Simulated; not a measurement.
Breaking the Na1–F2 bond in NaF (multiplicity 1 held). Energies count from the point at 1.927 Å.


R- and RO- levels are restricted; in cc, def2 and unpolarised 6-31G sets they are followed outwards from rest. Unrestricted levels (U-) break spin symmetry where that is lower. Full CI gives the lowest state of the spin. Left out are points that failed, MP2 points that dive below the minimum, coupled-cluster points behind a jump of the amplitudes or a sharp parting from full CI or MRCI, small-basis points behind a change of solution, and semi-empirical points at long bonds. Levels need not reach the same state.

Cores are frozen in the correlated methods.

The values were computed with an electronic-structure code. Each number belongs to the level named beside it.

Energies in kcal/mol.

```tsv
R (Å)	U-HF/6-31G	R-MP2/6-31G	U-MP2/6-31G	R-SCS-MP2/6-31G	FCI/6-31G
1.542	39.1	41.7	41.7	41.6	41.7
1.734	5.9	7.1	7.1	7.1	7.1
1.927	0.0	0.0	0.0	0.0	0.0
2.120	4.5	3.5	3.5	3.6	3.5
2.312	12.8	11.1	11.1	11.2	11.0
2.601	27.1	24.8	24.8	24.9	24.5
2.891	41.4	39.0	39.0	39.0	38.3
3.372	52.8	61.0	83.3	60.8	58.8
3.854	53.4	78.4	86.3	78.2	73.3
4.432	53.6	93.1	87.2	92.7	81.4
5.203	53.6	106.5	87.5	106.1	83.9
6.166	53.6	117.2	87.6	116.3	84.4
7.708	53.7	left out	87.7	left out	84.4
```

Doubts at one or more of the structures used: a spin-contaminated determinant (U-HF/6-31G, U-MP2/6-31G); a restricted determinant that unrestricted orbitals would lower (R-MP2/6-31G, R-SCS-MP2/6-31G).
